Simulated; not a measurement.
Molecular dynamics of AlFH2O

input.yaml

```yaml
crystal:
  periodic: [false, false, false]
  atoms:
    - { symbol: Al, position_ang: [0.201312, 0.201921, -0.404651] }
    - { symbol: O, position_ang: [0.786819, 0.043999, 1.319004] }
    - { symbol: H, position_ang: [0.667187, -0.487843, 2.130609] }
    - { symbol: H, position_ang: [1.711678, -0.156067, 0.335835] }
    - { symbol: F, position_ang: [-1.453396, 0.116589, -0.628398] }
basis:
  gaussian: { orbitals: def2-SVP }
hamiltonian:
  xc: b3lyp
  dispersion: d4
md:
  timestep: 0.5
  n_steps: 200
  ensemble: nve
  temperature: 100.0
  initial_velocities: maxwell_boltzmann
  seed: 2298
```

Run as:

```bash
$ dft run input.yaml --threads 1 --pin off --max-ram 2048MiB --backend cpu --events-out ev --progress --plain --runs-dir out
```

It starts at the highest image of a converged band. Of that band: Neighbouring images differ by up to 1.3 eV, so the band resolves the path poorly. A vibrational analysis at the climbing image gives one clearly imaginary mode, 1424i cm⁻¹: a first-order saddle point.

Output, in part (step lines, the closing report, with atoms numbered from 0):

```
md step     0: t =     0.00 fs  T =   100.0 K  F+E_penalty+E_count = -11388.52559867 eV  E_kin = 0.038778 eV  conserved = -11388.48682067 eV  (24 SCF iters)
md step     1: t =     0.50 fs  T =   100.0 K  F+E_penalty+E_count = -11388.52560401 eV  E_kin = 0.038783 eV  conserved = -11388.48682079 eV  (24 SCF iters)
md step     2: t =     1.00 fs  T =    99.9 K  F+E_penalty+E_count = -11388.52554546 eV  E_kin = 0.038725 eV  conserved = -11388.48682025 eV  (24 SCF iters)
md step     3: t =     1.50 fs  T =    99.6 K  F+E_penalty+E_count = -11388.52543421 eV  E_kin = 0.038615 eV  conserved = -11388.48681890 eV  (24 SCF iters)
md step     4: t =     2.00 fs  T =    99.2 K  F+E_penalty+E_count = -11388.52529399 eV  E_kin = 0.038477 eV  conserved = -11388.48681676 eV  (24 SCF iters)
md step     5: t =     2.50 fs  T =    98.9 K  F+E_penalty+E_count = -11388.52516109 eV  E_kin = 0.038347 eV  conserved = -11388.48681387 eV  (24 SCF iters)
md step     6: t =     3.00 fs  T =    98.7 K  F+E_penalty+E_count = -11388.52508346 eV  E_kin = 0.038273 eV  conserved = -11388.48681027 eV  (24 SCF iters)
md step     7: t =     3.50 fs  T =    98.8 K  F+E_penalty+E_count = -11388.52511984 eV  E_kin = 0.038314 eV  conserved = -11388.48680596 eV  (24 SCF iters)
[... lines left out ...]
Total energy: -11390.56027627 eV, -418.5953693538 hartree
Atom 0 at     0.237437     0.073985    -0.294052 Å, force    -0.356498     2.935848    -1.117446 eV/Å
Atom 1 at     0.736096     0.387572     1.365267 Å, force    -0.362823    -1.434279    -1.255645 eV/Å
Atom 2 at     0.609122    -0.429512     1.878303 Å, force     0.066596     0.422253     0.435060 eV/Å
Atom 3 at     1.133235     0.979333    -1.598997 Å, force    -0.798064    -1.445357     1.434917 eV/Å
Atom 4 at    -1.428214    -0.054382    -0.708386 Å, force     1.450790    -0.478464     0.503115 eV/Å
Dipole moment:     0.249402    -0.597975     0.174464 e Å
```

The steps, from the saved trajectory:

```csv
time (fs),T (K),potential energy less start (eV),conserved less start (meV/atom)
0,100,0.000,0.00
3,99,0.001,0.00
6,112,-0.005,0.01
9,224,-0.048,0.05
12,719,-0.239,0.12
15,2131,-0.787,0.10
18,4448,-1.687,-0.20
21,6158,-2.351,-0.44
24,6124,-2.338,-0.33
27,5059,-1.924,-0.15
30,4071,-1.540,-0.08
33,3548,-1.338,-0.15
36,2957,-1.109,-0.29
39,1716,-0.626,0.11
42,2111,-0.780,-0.03
45,3393,-1.279,-0.40
48,3317,-1.248,-0.13
51,3164,-1.188,-0.02
54,3728,-1.407,-0.05
57,4855,-1.845,-0.21
60,5437,-2.071,-0.34
63,4887,-1.856,0.01
66,4360,-1.653,-0.23
69,3366,-1.267,-0.06
72,2753,-1.029,0.02
75,3004,-1.126,-0.03
78,3771,-1.425,-0.22
81,3867,-1.462,-0.26
84,3416,-1.285,0.10
87,3796,-1.434,-0.23
90,3770,-1.424,-0.13
93,3732,-1.409,-0.06
96,4177,-1.581,-0.07
99,5073,-1.929,-0.21
```

All steps were run. The conserved energy stayed within 0.45 meV per atom of its start (net change -0.29 meV per atom), so the integration is sound. The kinetic energy rose, since the run started high on the potential surface and went downhill. A run of 0.1 ps of so small a system gives no equilibrium averages. The orbitals stay closed-shell, which can raise the energy where a bond breaks towards radicals; this wasn't checked here.

Between its relaxed ends the band would form O2–H4 and break Al1–H4. These pairs go: O2–H4 1.36 → 3.05 Å, Al1–H4 1.72 → 1.82 Å. In the last frame they stand as before the step (other bonds may differ from the relaxed reactants and products). These pairs come and go: their bonding changes 8 times, last at 99 of 100 fs, so the outcome isn't settled. It ends as one piece, AlFH2O. Pairs count as bonded within 1.25 times the sum of covalent radii (0.12 Å more for H–H).

Last frame:

```xyz
5
Properties=species:S:1:pos:R:3
Al 0.237 0.074 -0.294
O 0.736 0.388 1.365
H 0.609 -0.429 1.878
H 1.133 0.979 -1.599
F -1.428 -0.054 -0.708
```

Time of the run: 6.2 min on 1 thread of Arm Neoverse N1, with other jobs on the host, peak memory 0.099 GiB.
